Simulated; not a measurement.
The gradient vanishes at this geometry of CH3(NH2).

```xyz
7

C     -0.0176     0.0000    -0.5879
N      0.0031     0.0000     0.8497
H     -0.8507     0.0000     1.3829
H      0.8706     0.0000     1.3573
H      1.0156     0.0000    -0.9620
H     -0.5106     0.8924    -1.0200
H     -0.5106    -0.8924    -1.0200
```
Charge 0, spin multiplicity 1.

### Question
Is this stationary point a minimum or a saddle point for PBE/def2-TZVP, restricted? Give the evidence from the Hessian.

### Answer
First-order saddle, 660i cm⁻¹. Vibrational wavenumbers (cm⁻¹): 660i, 114, 896, 1109, 1127, 1243, 1416, 1428, 1481, 1585, 2894, 2913 (the lowest ones). The lowest imaginary mode moves mainly H4, H3. Stepping along it and relaxing lowers the energy by 0.206 eV: the bonds are kept, in a shape that is tetrahedral (that point against this one: sorted bond angles differing by up to 12°; H–C–N–H torsions 58/63/180° against 0/61/119/180°), and the point group is then Cs (minimum).
